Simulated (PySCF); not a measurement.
Isomers of C5H12O, from PBE0-D3(BJ)/def2-TZVP geometry optimisation, gas phase (PySCF). One conformer each, no zero-point energy, no frequencies.

Question: Which is lower in electronic energy at this level?
A. `[CH3:1][CH2:2][O:3][CH:4]([CH3:5])[CH3:6]` with C1–C2–O3–C4 -172°, C2–O3–C4–C5 -72° (i-PrOEt): A = 6859, B = 1958, C = 1652 MHz, dipole 1.10 D
B. `[CH3:1][CH2:2][C:3]([CH3:4])([CH3:5])[OH:6]` with C1–C2–C3–C4 58°, C2–C3–O6–H -63° (tert-pentyl-alcohol): A = 4574, B = 2627, C = 2559 MHz, dipole 1.51 D

Answer: B. That is tert-pentyl-alcohol, `CCC(C)(C)O`, 9.0 kcal/mol below the other.

| SMILES | mapped SMILES | E (Eh) | relative (kcal/mol) | relative (kJ/mol) | dipole (D) |
| --- | --- | --- | --- | --- | --- |
| CCC(C)(C)O | [CH3:1][CH2:2][C:3]([CH3:4])([CH3:5])[OH:6] | -272.77579 | 0.0 | 0.0 | 1.51 |
| CCOC(C)C | [CH3:1][CH2:2][O:3][CH:4]([CH3:5])[CH3:6] | -272.76152 | 9.0 | 37.5 | 1.10 |

As drawn, the lower has an O–H bond, which the higher lacks.

Timing: of two timed runs behind this (PBE0-D3(BJ)/def2-TZVP geometry optimisation; inputs of 18 atoms), the shorter needed 5.4 min of wall time and the longer 12 min, on 2 threads of AMD EPYC or Intel Xeon at 2.5 GHz. The hosts were shared with other jobs.
